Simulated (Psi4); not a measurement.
Psi4 was given this input:
```
memory 2 GB

molecule mol {
1 1
  C    -0.011048    1.152992    0.292681
  C     0.006069   -1.071617    0.362843
  C     0.777923    0.051757   -0.247030
  C    -0.775309    0.039481   -0.257303
  H    -0.016569    2.162854   -0.079261
  H    -0.000459   -1.149501    1.442906
  H     0.016990   -2.032726   -0.139902
  H     1.484404    0.003521   -1.055676
  H    -1.470182   -0.019829   -1.075216
}

set basis pcseg-1
set reference rhf

energy('scf')
print_variables()
```

**Question.** What is the computed nuclear repulsion energy (Psi4 with HF/pcseg-1)?

**Answer.** 108.8980 Eh

**Question.** What is the computed number of basis functions (HF/pcseg-1)?

**Answer.** 81

**Question.** What is the computed total energy (HF/pcseg-1)?

**Answer.** -153.9402 Eh
